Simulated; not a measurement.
Results of PBE-D4 (PAW) for hcp Zn.

Run with plane-wave cutoff 520 eV, 24×24×12 k mesh (along the axes of the cell as run), Fermi–Dirac smearing 0.05 eV, scalar-relativistic PAW data made under PBE.

Properties against volume:

Shape and atoms are relaxed at each volume.

```tsv
V (Å³/atom)	P (GPa)	c (Å)	a (Å)
13.960	3.26	4.758	2.603
14.251	1.64	4.844	2.607
14.542	0.00	4.900	2.618
14.832	-1.45	4.956	2.629
15.123	-2.72	5.012	2.640
```

Note: the bulk modulus comes from volumes at which shape and atoms were relaxed.
